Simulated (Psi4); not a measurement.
# C2H2F (SMILES C=[C]F) at U-wB97X-D/6-311+G(d,p) (sweep point 7)

Aim: the vertical electron affinity of C2H2F at U-wB97X-D/6-311+G** (sweep point 7), from 2 runs. 

The results are computed with Psi4 1.11.

## (1) The structure to begin with

C2H2F: 5 atoms, total charge 0, spin state doublet. SMILES: `C=[C]F`. Geometry: relaxed at PBE0-D4/def2-TZVP.

Bond lengths: C1–C2 1.309 Å, C2–F3 1.302 Å, C1–H4 1.087 Å, C1–H5 1.080 Å. Angles: C1–C2–F3 130.3°, C2–C1–H4 120.7°, C2–C1–H5 119.9°, H4–C1–H5 119.4°.

## (2) A single-point energy at U-wB97X-D/6-311+G(d,p) (sweep point 7)

Input file c2h2f.py:

```python
import psi4

psi4.set_memory(1600000000)
psi4.set_num_threads(1)
psi4.set_output_file('output.dat', False)

mol = psi4.geometry("""
0 2
C      0.488200    -0.200400     0.008400
C     -0.592700     0.393700     0.447100
F     -1.725600     0.629500    -0.148900
H      0.534700    -0.590400    -1.005400
H      1.345200    -0.306200     0.657500
symmetry c1
""")

psi4.set_options({
    'basis': '6-311+G**',
    'reference': 'uks',
    'puream': True,
    'scf_type': 'pk',
    'dft_radial_points': 99,
    'dft_spherical_points': 590,
    'maxiter': 150,
})

result, w = psi4.energy('WB97X-D', return_wfn=True)
print('E =', round(result, 9))
```

Started as:

```console
$ python c2h2f.py
```

output.dat:

```text
[...]
  Running in c1 symmetry.
[...]
  Nuclear repulsion =   60.961139739115154
[...]
  Multiplicity = 2
[...]
  Nalpha       = 12
  Nbeta        = 11
[...]
    Number of basis functions: 78
[...]
   @UKS iter   1:  -176.99062886230351   -4.90280e-01   6.95113e-03 DIIS/ADIIS
[...]
   @UKS iter  10:  -177.13316008097593   -6.66792e-07   9.23478e-07 DIIS
[...]
   @S^2 Observed:                7.628671566E-01
[...]
    Orbital Energies [Eh]
    ---------------------
    Alpha Occupied:
       1A    -24.867108     2A    -10.404101     3A    -10.299407
       4A     -1.389503     5A     -0.891469     6A     -0.727194
       7A     -0.619370     8A     -0.600979     9A     -0.600395
      10A     -0.524202    11A     -0.369246    12A     -0.357175
    Alpha Virtual:
      13A      0.066568    14A      0.076384    15A      0.089438
      16A      0.102367    17A      0.119881    18A      0.129375
      19A      0.147585    20A      0.167664    21A      0.202824
      22A      0.220031    23A      0.233038    24A      0.328686
      25A      0.339796    26A      0.354012    27A      0.381425
[...]
  @UKS Final Energy:  -177.13316008097593
   => Energetics <=
    Nuclear Repulsion Energy =             60.9611397391151542
    One-Electron Energy =                -362.9522078087111367
    Two-Electron Energy =                 140.1680327900630232
    DFT Exchange-Correlation Energy =     -15.3095968054621032
    Empirical Dispersion Energy =          -0.0005279959808498
    VV10 Nonlocal Energy =                  0.0000000000000000
    Total Energy =                       -177.1331600809759266
[...]
 Multipole Moments:
 ------------------------------------------------------------------------------------
     Multipole            Electronic (a.u.)      Nuclear  (a.u.)        Total (a.u.)
 ------------------------------------------------------------------------------------
 L = 1.  Multiply by 2.5417464519 to convert [e a0] to [Debye]
 Dipole X            :         -3.6671057            4.0554146            0.3883089
 Dipole Y            :          1.5214795           -1.7111878           -0.1897083
 Dipole Z            :          0.1400852           -0.2330006           -0.0929154
 Magnitude           :                                                    0.4420478
[...]
```

Standard output:

```text
E = -177.133160081
```

Wall time 12 s (1 thread of Intel Xeon Platinum 8488C (Sapphire Rapids), shared host); peak memory 0.88 GiB.

## (3) The singlet anion at the same level

Input file run.py:

```python
import psi4

psi4.set_memory(1600000000)
psi4.set_num_threads(1)
psi4.set_output_file('run.log', False)

m = psi4.geometry("""
-1 1
C      0.488200    -0.200400     0.008400
C     -0.592700     0.393700     0.447100
F     -1.725600     0.629500    -0.148900
H      0.534700    -0.590400    -1.005400
H      1.345200    -0.306200     0.657500
symmetry c1
""")

psi4.set_options(dict(puream=True, scf_type='pk', dft_radial_points=99, dft_spherical_points=590))

e = psi4.energy("wb97x-d/6-311+G**")
print(f'wb97x-d/6-311+G** energy: {e:.10f} Eh')
for k, v in sorted(psi4.core.scalar_variables().items()):
    print(f'{k:45s} {v:18.10f}')
```

Started as:

```console
$ python run.py
```

run.log:

```text
[...]
  Running in c1 symmetry.
[...]
  Nuclear repulsion =   60.961139739115154
[...]
  Multiplicity = 1
[...]
  Nalpha       = 12
  Nbeta        = 12
[...]
    Number of basis functions: 78
[...]
   @RKS iter   1:  -176.88192624230564   -3.81577e-01   8.94027e-03 ADIIS/DIIS
[...]
   @RKS iter  10:  -177.15770071248332   -5.20844e-08   4.28154e-07 DIIS
[...]
    Orbital Energies [Eh]
    ---------------------
    Doubly Occupied:
       1A    -24.604560     2A    -10.088766     3A    -10.042436
       4A     -1.127195     5A     -0.622372     6A     -0.470042
       7A     -0.356514     8A     -0.346416     9A     -0.336716
      10A     -0.280848    11A     -0.110817    12A     -0.021225
[...]
  @RKS Final Energy:  -177.15770071248332
   => Energetics <=
    Nuclear Repulsion Energy =             60.9611397391151542
    One-Electron Energy =                -368.9240435255306920
    Two-Electron Energy =                 146.2369470014980948
    DFT Exchange-Correlation Energy =     -15.4312159315849922
    Empirical Dispersion Energy =          -0.0005279959808498
    VV10 Nonlocal Energy =                  0.0000000000000000
    Total Energy =                       -177.1577007124833187
[...]
 Multipole Moments:
 ------------------------------------------------------------------------------------
     Multipole            Electronic (a.u.)      Nuclear  (a.u.)        Total (a.u.)
 ------------------------------------------------------------------------------------
 L = 1.  Multiply by 2.5417464519 to convert [e a0] to [Debye]
 Dipole X            :         -4.4055171            4.0554146           -0.3501025
 Dipole Y            :          1.4618340           -1.7111878           -0.2493538
 Dipole Z            :         -0.8307525           -0.2330006           -1.0637531
 Magnitude           :                                                    1.1473097
[...]
```

Standard output:

```text
wb97x-d/6-311+G** energy: -177.1577007125 Eh
CURRENT ENERGY                                   -177.1577007125
CURRENT REFERENCE ENERGY                         -177.1577007125
DD SOLVATION ENERGY                                 0.0000000000
DFT FUNCTIONAL TOTAL ENERGY                      -177.1571727165
DFT TOTAL ENERGY                                 -177.1577007125
DFT VV10 ENERGY                                     0.0000000000
DFT XC ENERGY                                     -15.4312159316
DISPERSION CORRECTION ENERGY                       -0.0005279960
GRID ELECTRONS ALPHA                               12.0000000528
GRID ELECTRONS BETA                                12.0000000528
GRID ELECTRONS TOTAL                               24.0000001057
NUCLEAR REPULSION ENERGY                           60.9611397391
ONE-ELECTRON ENERGY                              -368.9240435255
PCM POLARIZATION ENERGY                             0.0000000000
PE ENERGY                                           0.0000000000
SCF ITERATION ENERGY                             -177.1577007125
SCF ITERATIONS                                     10.0000000000
SCF TOTAL ENERGY                                 -177.1577007125
TWO-ELECTRON ENERGY                               146.2369470015
WB97X-D DISPERSION CORRECTION ENERGY               -0.0005279960
XC GRID RADIAL POINTS                              99.0000000000
XC GRID SPHERICAL POINTS                          590.0000000000
XC GRID TOTAL POINTS                           283520.0000000000
```

It took 9 s on 1 thread of Intel Xeon Platinum 8488C (Sapphire Rapids), shared host; peak memory 0.88 GiB.

## (4) Results

Level: U-wB97X-D/6-311+G** (sweep point 7).

| quantity | value |
| --- | --- |
| doublet C2H2F: total energy | -177.13316 Eh |
| doublet C2H2F: dipole moment | 1.12 D |
| doublet C2H2F: HOMO energy (highest over α and β) | -9.72 eV |
| doublet C2H2F: LUMO energy (lowest over α and β) | -0.96 eV |
| doublet C2H2F: dispersion energy | -1.39 kJ/mol |
| doublet C2H2F: ⟨S²⟩ | 0.763 |
| singlet anion: total energy | -177.15770 Eh |
| singlet anion: HOMO energy | -0.58 eV |
| singlet anion: LUMO energy | 5.95 eV |
| singlet anion: HOMO–LUMO gap (to an unbound level, set by the basis) | 6.52 eV |
| singlet anion: dispersion energy | -1.39 kJ/mol |
| vertical electron affinity (to the singlet anion) | 0.668 eV |

In words: At fixed nuclei the extra electron is bound by 0.67 eV (64.4 kJ/mol).
